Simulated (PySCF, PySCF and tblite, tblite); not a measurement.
# C₄H₅NO: telling isomers apart by computed NMR, part 4 of 4

PySCF and tblite. Atoms count from 0. Earlier steps stand in the parts before.

## 20. Shieldings, isomer B, conformer 2: HCTH407/pcSseg-1 in cyclohexane

The job: settings as JSON, then the geometry in Å.

```
{"job": {"xc": "HCTH407", "basis": "pcSseg-1", "solvent": "cyclohexane", "kind": "nmr", "pop": false}, "charge": 0, "multiplicity": 1}
C     -2.053830     0.073737    -0.044001
O     -0.838558    -0.604767     0.221178
C      0.314414     0.046865    -0.018052
C      1.498410    -0.538685     0.212204
C      2.718316     0.128305    -0.032674
N      3.710845     0.677251    -0.234337
H     -2.858645    -0.616610     0.211320
H     -2.127705     0.346038    -1.102951
H     -2.139521     0.978139     0.568933
H      0.233826     1.063266    -0.404111
H      1.547874    -1.550868     0.596527
```

Output:

```text
coarse grid: 9592 points
cycle   1  E = -285.1503808508  dE =  7.058e-01  |g| = 6.632e-01  |ddm| = 3.086e+00
cycle   2  E = -284.8263550554  dE =  3.240e-01  |g| = 1.396e+00  |ddm| = 1.821e+00
cycle   3  E = -285.2157107508  dE = -3.894e-01  |g| = 3.382e-01  |ddm| = 1.354e+00
cycle   4  E = -285.2411233139  dE = -2.541e-02  |g| = 1.093e-01  |ddm| = 2.898e-01
cycle   5  E = -285.2435245549  dE = -2.401e-03  |g| = 3.372e-02  |ddm| = 9.246e-02
cycle   6  E = -285.2437190673  dE = -1.945e-04  |g| = 1.379e-02  |ddm| = 3.057e-02
cycle   7  E = -285.2437583965  dE = -3.933e-05  |g| = 5.789e-03  |ddm| = 1.528e-02
cycle   8  E = -285.2437668708  dE = -8.474e-06  |g| = 1.239e-03  |ddm| = 5.841e-03
final grid: 93896 points
cycle   9  E = -285.2914480785  dE = -7.135e-05  |g| = 9.124e-03  |ddm| = 4.397e-02
cycle  10  E = -285.2914049660  dE =  4.311e-05  |g| = 1.730e-02  |ddm| = 1.637e-02
cycle  11  E = -285.2914623757  dE = -5.741e-05  |g| = 3.654e-03  |ddm| = 1.193e-02
cycle  12  E = -285.2914652461  dE = -2.870e-06  |g| = 7.533e-04  |ddm| = 2.637e-03
cycle  13  E = -285.2914653405  dE = -9.442e-08  |g| = 3.508e-04  |ddm| = 7.816e-04
cycle  14  E = -285.2914653648  dE = -2.423e-08  |g| = 1.283e-04  |ddm| = 3.298e-04
cycle  15  E = -285.2914653692  dE = -4.466e-09  |g| = 2.055e-05  |ddm| = 1.283e-04
cycle  16  E = -285.2914653693  dE = -1.060e-10  |g| = 3.177e-06  |ddm| = 1.829e-05
converged SCF energy = -285.2914653693

GIAO shielding tensors (ppm)
atom      isotropic    diamagn.    paramagn.     s11        s22        s33       span
  0 C      121.407     244.254    -122.847     87.532     94.051    182.638     95.105
  1 O      183.284     395.731    -212.447     52.616    219.424    277.813    225.197
  2 C       15.016     253.024    -238.008    -76.036     31.183     89.901    165.936
  3 C      105.887     254.182    -148.295     29.104    132.480    156.078    126.975
  4 C       64.472     258.729    -194.257    -44.638    -42.306    280.359    324.997
  5 N      -30.994     342.134    -373.128   -188.486   -140.233    235.737    424.223
  6 H       27.429      27.731      -0.303     24.135     25.627     32.524      8.389
  7 H       27.584      28.872      -1.288     24.491     25.569     32.691      8.200
  8 H       27.584      28.876      -1.293     24.489     25.568     32.694      8.204
  9 H       24.496      32.665      -8.169     22.419     23.169     27.900      5.481
 10 H       26.735      29.474      -2.738     23.504     27.147     29.555      6.051
```

It took 11 s on 1 thread of Arm Neoverse N1, shared host.

This run: HOMO -6.16 eV, LUMO -1.98 eV; dipole 6.32 D.

## 21. Single-point energy, isomer B, conformer 2: OLYP/def2-SVPD in cyclohexane

The job, as its differences from that of step 20:

```diff
@@ -1,2 +1,2 @@
-{"job": {"xc": "HCTH407", "basis": "pcSseg-1", "solvent": "cyclohexane", "kind": "nmr", "pop": false}, "charge": 0, "multiplicity": 1}
+{"job": {"xc": "OLYP", "basis": "def2-SVPD", "solvent": "cyclohexane", "kind": "sp"}, "charge": 0, "multiplicity": 1}
 C     -2.053830     0.073737    -0.044001
```

Output:

```text
coarse grid: 9592 points
cycle   1  E = -284.9589645964  dE =  6.613e-01  |g| = 5.965e-01  |ddm| = 4.842e+00
cycle   2  E = -284.6545980537  dE =  3.044e-01  |g| = 1.310e+00  |ddm| = 2.564e+00
cycle   3  E = -285.0159095336  dE = -3.613e-01  |g| = 3.109e-01  |ddm| = 1.978e+00
cycle   4  E = -285.0375427086  dE = -2.163e-02  |g| = 1.012e-01  |ddm| = 4.451e-01
cycle   5  E = -285.0395700673  dE = -2.027e-03  |g| = 3.235e-02  |ddm| = 1.402e-01
cycle   6  E = -285.0397712802  dE = -2.012e-04  |g| = 1.199e-02  |ddm| = 5.130e-02
cycle   7  E = -285.0398010543  dE = -2.977e-05  |g| = 5.419e-03  |ddm| = 1.854e-02
cycle   8  E = -285.0398087159  dE = -7.662e-06  |g| = 1.046e-03  |ddm| = 8.577e-03
final grid: 93896 points
cycle   9  E = -285.0810232368  dE =  7.911e-06  |g| = 2.132e-02  |ddm| = 1.867e-01
cycle  10  E = -285.0806826775  dE =  3.406e-04  |g| = 4.696e-02  |ddm| = 5.197e-02
cycle  11  E = -285.0811002047  dE = -4.175e-04  |g| = 5.981e-03  |ddm| = 4.032e-02
cycle  12  E = -285.0811097803  dE = -9.576e-06  |g| = 1.056e-03  |ddm| = 8.087e-03
cycle  13  E = -285.0811100207  dE = -2.404e-07  |g| = 4.014e-04  |ddm| = 1.652e-03
cycle  14  E = -285.0811100396  dE = -1.891e-08  |g| = 2.679e-04  |ddm| = 7.535e-04
cycle  15  E = -285.0811100582  dE = -1.861e-08  |g| = 3.130e-05  |ddm| = 3.552e-04
cycle  16  E = -285.0811100585  dE = -2.306e-10  |g| = 7.681e-06  |ddm| = 5.839e-05
converged SCF energy = -285.0811100585
```

Wall time 9.7 s (1 thread of Arm Neoverse N1, shared host).

In short: HOMO -5.94 eV, LUMO -1.79 eV; dipole 6.29 D.

## 22. The ensemble, isomer B: properties at HCTH407/pcSseg-1 in cyclohexane

The job: settings as JSON, then the geometry in Å.

```
{"job": {"study": "conf", "smiles": "CO/C=C/C#N", "search": {"seed": 8772, "n_embed": 60, "ff_keep": 14, "window": 2.5, "nmax": 6, "temps": [250, 298.15, 350], "t_ref": 298.15, "order": 0.001}, "level": {"nmr": {"xc": "HCTH407", "basis": "pcSseg-1", "solvent": "cyclohexane"}, "sp": {"xc": "OLYP", "basis": "def2-SVPD", "solvent": "cyclohexane"}, "alter": {"geometry": "GFN1-xTB"}, "change": "HCTH407/pcSseg-1; solvent cyclohexane; energies OLYP/def2-SVPD; GFN1-xTB geometries"}, "kind": "conf"}, "charge": 0, "multiplicity": 1}
C     -1.770743     0.386083    -0.057205
O     -0.680961     1.109185     0.490580
C      0.557997     0.610378     0.407013
C      0.927164    -0.549227    -0.159736
C      2.280187    -0.958133    -0.177984
N      3.382684    -1.291064    -0.192556
H     -2.662710     0.985358     0.129976
H     -1.877863    -0.590767     0.427732
H     -1.645537     0.243666    -1.136511
H      1.279928     1.277364     0.871571
H      0.215278    -1.220173    -0.625084
```

Output:

```text
conformer  sym    E(xTB)   E(DFT)   G(298.15 K)  weight  dipole/D
    1     Cs      0.000    0.000    0.000   0.8631    5.932
    2     Cs      1.496    1.808    1.091   0.1369    6.290

mean shielding (ppm) by class
class atoms           250 K   298.15 K      350 K
  0 C  0            125.581    125.364     125.14
  1 O  1            169.123    169.859    170.618
  2 C  2             16.108     16.052     15.993
  3 C  3            109.796    109.593    109.384
  4 C  4             64.511     64.509     64.507
  5 N  5            -29.667    -29.736    -29.807
  6 H  6,7,8         27.673     27.665     27.658
  7 H  9             24.166     24.183     24.201
  8 H  10            27.138     27.117     27.095
```

Wall time 43 s (1 thread of Arm Neoverse N1, shared host). This counts the runs that the step sums up.

Against the first level, at 298 K (shieldings, ppm; largest changes first):

```
     atoms  KT2/pcSseg-1 in dichloromethane  HCTH407/pcSseg-1 in cyclohexane  change
        N5                             -8.3                            -29.7   -21.4
        C3                            117.5                            109.6    -7.9
        C4                             69.7                             64.5    -5.2
        C2                             18.8                             16.1    -2.7
        C0                            127.7                            125.4    -2.3
        O1                            171.9                            169.9    -2.0
       H10                            26.99                            27.12   +0.13
H6, H7, H8                            27.56                            27.66   +0.11
        H9                            24.12                            24.18   +0.07
```

Weights: from B3LYP/def2-SVP in dichloromethane energies 1: 85 %, 2: 15 %; from OLYP/def2-SVPD in cyclohexane energies 1: 86 %, 2: 14 % (with a dispersion term where the level has one and the same thermal terms, so they don't follow from the SCF energies alone). Times: 60 s and 43 s.

## 23. The test of assignment

The job: settings as JSON, then the geometry in Å.

```
{"job": {"study": "set", "relation": "E/Z isomers", "members": [{"smiles": "[CH3:1][O:2]/[CH:3]=[CH:4]\\[C:5]#[N:6]"}, {"smiles": "[CH3:1][O:2]/[CH:3]=[CH:4]/[C:5]#[N:6]"}], "charge": 0, "search": {"seed": 8772, "n_embed": 60, "ff_keep": 14, "window": 2.5, "nmax": 6, "temps": [250, 298.15, 350], "t_ref": 298.15, "order": 0.001}, "level": {"nmr": {"xc": "KT2", "basis": "pcSseg-1", "solvent": "dichloromethane"}, "sp": {"xc": "B3LYP", "basis": "def2-SVP", "solvent": "dichloromethane"}, "j": {"xc": "B3LYP", "basis": {"default": "6-31G*", "H": "pcJ-1"}, "nuclei": ["H", "F", "P", "Si", "B"]}}, "dp4": {"C": [1.5, 10], "H": [0.15, 10]}, "second_levels": [{"nmr": {"xc": "HCTH407", "basis": "pcSseg-1", "solvent": "cyclohexane"}, "wide": true, "sp": {"xc": "OLYP", "basis": "def2-SVPD", "solvent": "cyclohexane"}, "alter": {"geometry": "GFN1-xTB"}, "change": "HCTH407/pcSseg-1; solvent cyclohexane; energies OLYP/def2-SVPD; GFN1-xTB geometries"}], "kind": "set"}, "charge": 0, "multiplicity": 1}
C     -1.295991    -0.331271     0.671567
O     -0.389850    -1.322318     0.231457
C      0.744271    -0.947691    -0.359935
C      1.225759     0.273972    -0.638144
C      0.631992     1.515116    -0.365253
N      0.201911     2.563067    -0.171531
H     -2.132959    -0.868652     1.113786
H     -0.837270     0.318897     1.420520
H     -1.648929     0.279969    -0.162612
H      1.321676    -1.822770    -0.633893
H      2.184814     0.344352    -1.131926
```

Output:

```text
isomer  G rel   conformers  SMILES
A     0.823      2   CO/C=C\C#N
B     0.000      2   CO/C=C/C#N

signals of isomer B at the second level: probabilities [0.0, 1.0]
```

The 2 candidates (E/Z isomers), with energies and dipoles from their ensembles above, at 298 K; shieldings at KT2/pcSseg-1 in dichloromethane:

```
isomer      SMILES  conformers    ΔE    ΔG  μ rms (D)
     A  CO/C=C\C#N           2  1.38  0.82       7.31
     B  CO/C=C/C#N           2  0.00  0.00       6.31
```

Energies in kcal/mol.

The signals of isomer B, computed at a second level (HCTH407/pcSseg-1 in cyclohexane on GFN1-xTB geometries), stand in for a spectrum. The test takes 4 C values, 3 H values (hydrogens on carbon alone). Each candidate's shieldings are matched to them by assigned atoms (like hydrogens of one group may swap) by a straight-line fit, or by a shift alone where signals are few or close (slope 1; a small slope inflates the errors), and the errors are weighed by Student-t tails (C: width 1.5 ppm, H: width 0.15 ppm).

```
candidate  C slope  C mean error  C largest  H slope  H mean error  H largest   P(C)  P(H)  P(all)
        A     0.99           3.7        5.2     1.00          0.28       0.41    0.1   0.1     0.0
        B     1.01           1.9        2.9     1.00          0.02       0.03  100.0  99.9   100.0
```

Errors in ppm, probabilities in per cent.

## 24. Results

What follows sums up all 4 parts.

| quantity | value |
| --- | --- |
| conformers, isomer A | 2; the first in weight is no. 2 (Cs), 94 % at 298 K |
| root-mean-square dipole, isomer A | 7.31 D |
| averaged ¹³C shifts, isomer A (KT2/pcSseg-1 in dichloromethane) | 167.4, 114.8, 68.5, 62.6 ppm |
| averaged ¹H shifts, isomer A (KT2/pcSseg-1 in dichloromethane) | 6.95, 4.46, 4.27 ppm |
| conformers, isomer B | 2; the first in weight is no. 1 (Cs), 85 % at 298 K |
| root-mean-square dipole, isomer B | 6.31 D |
| averaged ¹³C shifts, isomer B (KT2/pcSseg-1 in dichloromethane) | 167.5, 116.6, 68.9, 58.7 ppm |
| averaged ¹H shifts, isomer B (KT2/pcSseg-1 in dichloromethane) | 7.48, 4.61, 4.04 ppm |
| lowest in free energy | isomer B |
| signals of B (HCTH407/pcSseg-1 in cyclohexane on GFN1-xTB geometries) | best fit B, 100 % |

Conformer 2 leads for isomer A with 94 % at 298 K, and its share goes from 96 % at 250 K to 92 % at 350 K. xTB puts no. 1 lowest, DFT no. 2. Among conformers of isomer A over 5 %, C2 differs by 4.5 ppm, while the average moves by 0.2 ppm from 250 to 350 K. At 298 K conformer 1 holds 85 % of the ensemble for isomer B (90 % at 250 K, 79 % at 350 K). Among conformers of isomer B over 5 %, C0 differs by 5.1 ppm, while the average moves by 0.5 ppm from 250 to 350 K. Going from KT2/pcSseg-1 in dichloromethane to HCTH407/pcSseg-1 in cyclohexane moves N5 of isomer B most, by 21.4 ppm of raw shielding (the geometries differ too); the energies behind both averages, dispersion terms included where typed, rank the same conformer first. The test names the right isomer, B, with 100 %. The stand-in spectrum is computed, so it shares conformers and some errors with the candidates; a measured one would test harder.
